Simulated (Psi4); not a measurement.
# N2H4 (SMILES NN) at HF/6-31+G(d,p) (spherical functions, sweep point 5)

Aim: the vertical electron affinity of N2H4 at HF/6-31+G** (spherical functions, sweep point 5), from 2 runs. 

The results are computed with Psi4 1.11.

## 1. The system as given

N2H4 has 6 atoms, charge 0, and is taken as a singlet. As SMILES, `NN`. The shape is that of a PBE0-D4/def2-TZVP optimisation. This is one conformer, not always the lowest.

Bond lengths: N1–N2 1.415 Å, N1–H3 1.014 Å, N1–H4 1.011 Å, N2–H5 1.014 Å, N2–H6 1.011 Å. Angles: N1–N2–H5 112.7°, N1–N2–H6 108.2°, N2–N1–H3 112.7°, N2–N1–H4 108.2°, H5–N2–H6 108.3°, H3–N1–H4 108.3°.

## 2. The energy at HF/6-31+G(d,p) (spherical functions, sweep point 5)

run.py

```python
import psi4

psi4.set_memory('1600 MB')
psi4.set_num_threads(1)
psi4.core.set_output_file('run.log', False)

mol = psi4.geometry("""
0 1
N     -0.135100    -0.701700     0.195900
N      0.447300     0.583800     0.089900
H     -1.076200    -0.737600    -0.180500
H      0.438700    -1.352200    -0.322700
H      0.103900     1.104700    -0.709700
H      0.221500     1.102900     0.927100
units angstrom
symmetry c1
""")

options = {'basis': '6-31+G**', 'puream': True, 'scf_type': 'pk'}
psi4.set_options(options)

E = psi4.energy('scf')
print(f'total energy {E:.8f} hartree = {E * 27.211386:.5f} eV')
```

The run is started by

```
python run.py
```

run.log:

```text
[...]
  Running in c1 symmetry.
[...]
  Nuclear repulsion =   41.833711016275608
[...]
  Multiplicity = 1
[...]
  Nalpha       = 9
  Nbeta        = 9
[...]
    Number of basis functions: 56
[...]
   @RHF iter   1:  -111.10685031883841   -4.81950e-01   7.12523e-03 ADIIS/DIIS
[...]
   @RHF iter   8:  -111.18977993193408   -6.73552e-09   2.23936e-07 DIIS
[...]
    Orbital Energies [Eh]
    ---------------------
    Doubly Occupied:
       1A    -15.577800     2A    -15.577345     3A     -1.264346
       4A     -1.011784     5A     -0.682349     6A     -0.672282
       7A     -0.615738     8A     -0.412466     9A     -0.407079
[...]
  @RHF Final Energy:  -111.18977993193408
   => Energetics <=
    Nuclear Repulsion Energy =             41.8337110162756076
    One-Electron Energy =                -233.6045967492453883
    Two-Electron Energy =                  80.5811058010357044
    Total Energy =                       -111.1897799319340834
[...]
 Multipole Moments:
 ------------------------------------------------------------------------------------
     Multipole            Electronic (a.u.)      Nuclear  (a.u.)        Total (a.u.)
 ------------------------------------------------------------------------------------
 L = 1.  Multiply by 2.5417464519 to convert [e a0] to [Debye]
 Dipole X            :          0.1441790           -0.7676393           -0.6234604
 Dipole Y            :         -0.0544355            0.2898422            0.2354068
 Dipole Z            :          0.1319966           -0.7028019           -0.5708053
 Magnitude           :                                                    0.8774610
[...]
```

The script printed:

```text
total energy -111.18977993 hartree = -3025.62802 eV
```

Run time: 1.1 s. Hardware: 1 thread of Intel Xeon 6975P-C (Granite Rapids), shared host; peak memory 0.2 GiB.

## 3. The doublet anion at the same level

h4n2.py

```python
import psi4

psi4.set_memory('1600 MB')
psi4.set_num_threads(1)
psi4.set_output_file('output.dat', False)

molecule = psi4.geometry("""
-1 2
N     -0.135100    -0.701700     0.195900
N      0.447300     0.583800     0.089900
H     -1.076200    -0.737600    -0.180500
H      0.438700    -1.352200    -0.322700
H      0.103900     1.104700    -0.709700
H      0.221500     1.102900     0.927100
symmetry c1
""")

psi4.set_options(dict(basis='6-31+G**', reference='uhf', puream=True, scf_type='pk', maxiter=100))

e = psi4.energy('scf', molecule=molecule)
print('E =', round(e, 9))
```

The run is started by

```
python h4n2.py
```

output.dat:

```text
[...]
  Running in c1 symmetry.
[...]
  Nuclear repulsion =   41.833711016275608
[...]
  Multiplicity = 2
[...]
  Nalpha       = 10
  Nbeta        = 9
[...]
    Number of basis functions: 56
[...]
   @UHF iter   1:  -110.83762807305290   -2.12728e-01   1.04651e-02 ADIIS/DIIS
[...]
   @UHF iter  10:  -111.06576244946403   -7.02897e-08   7.95405e-07 DIIS
[...]
   @S^2 Observed:                7.525373262E-01
[...]
    Orbital Energies [Eh]
    ---------------------
    Alpha Occupied:
       1A    -15.385608     2A    -15.385162     3A     -1.078280
       4A     -0.822731     5A     -0.491705     6A     -0.482464
       7A     -0.421070     8A     -0.222739     9A     -0.217082
      10A      0.121825
    Alpha Virtual:
      11A      0.241433    12A      0.316909    13A      0.324303
      14A      0.355750    15A      0.358581    16A      0.371983
      17A      0.468635    18A      0.517099    19A      0.553790
      20A      0.597061    21A      0.599732    22A      0.651170
      23A      1.257637    24A      1.263971    25A      1.272444
[...]
  @UHF Final Energy:  -111.06576244946403
   => Energetics <=
    Nuclear Repulsion Energy =             41.8337110162756076
    One-Electron Energy =                -236.9318586560858932
    Two-Electron Energy =                  84.0323851903462611
    Total Energy =                       -111.0657624494640316
  UHF NO Occupations:
  HONO-2 :    8  A 1.9998895
  HONO-1 :    9  A 1.9989952
  HONO-0 :   10  A 1.0000000
  LUNO+0 :   11  A 0.0010048
  LUNO+1 :   12  A 0.0001105
[...]
 Multipole Moments:
 ------------------------------------------------------------------------------------
     Multipole            Electronic (a.u.)      Nuclear  (a.u.)        Total (a.u.)
 ------------------------------------------------------------------------------------
 L = 1.  Multiply by 2.5417464519 to convert [e a0] to [Debye]
 Dipole X            :          0.5469405           -0.7676393           -0.2206988
 Dipole Y            :         -0.2068607            0.2898422            0.0829816
 Dipole Z            :          0.5008143           -0.7028019           -0.2019876
 Magnitude           :                                                    0.3104721
[...]
```

Standard output:

```text
E = -111.065762449
```

It took 1.1 s on 1 thread of Intel Xeon 6975P-C (Granite Rapids), shared host; peak memory 0.2 GiB.

## 4. Summary of results

Level: HF/6-31+G** (spherical functions, sweep point 5).

| quantity | value |
| --- | --- |
| singlet N2H4: total energy | -111.18978 Eh |
| singlet N2H4: dipole moment | 2.23 D |
| singlet N2H4: HOMO energy | -11.08 eV |
| singlet N2H4: LUMO energy | 3.26 eV |
| singlet N2H4: HOMO–LUMO gap | 14.34 eV |
| doublet anion: total energy | -111.06576 Eh |
| doublet anion: HOMO energy (highest over α and β) | 3.32 eV |
| doublet anion: LUMO energy (lowest over α and β) | 6.57 eV |
| doublet anion: ⟨S²⟩ | 0.753 |
| vertical electron affinity (to the doublet anion) | -3.375 eV |

**Reading.** The anion lies 3.37 eV (326 kJ/mol) above the neutral: the electron isn't bound at this level, and such a value depends on the basis. Hartree–Fock misses the correlation that binds many anions. The HOMO (doublet anion) lies at positive energy, 3.32 eV: the electron is unbound at this level or held by a compact basis; values depend on the basis.
